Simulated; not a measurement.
Input:

Input:
```yaml
crystal:
  periodic: [false, false, false]
  atoms:
    - {symbol: C, position_ang: [-0.00000000, 0.00000000, -0.00000000]}
    - {symbol: Cl, position_ang: [1.03270813, 1.04102812, 1.00808710]}
    - {symbol: Cl, position_ang: [-1.00558480, -1.02967179, 1.04644180]}
    - {symbol: Cl, position_ang: [-1.04891159, 1.01361708, -1.01923016]}
    - {symbol: Cl, position_ang: [1.02178826, -1.02497341, -1.03529874]}
basis:
  gaussian:
    orbitals: def2-TZVPD
hamiltonian:
  xc: {name: wB97X-V}
magnetization: {spin_polarized: true, initial_magnetization: 2}
```

Which total energy does the run end on?

-1878.44712 Eh (wB97X-V/def2-TZVPD). This is the unrestricted triplet of CCl4 (⟨S²⟩ = 2.008) at the fixed tetrahedral geometry, an excited state; the molecule's ground state is a closed-shell singlet. The basis has 221 functions.
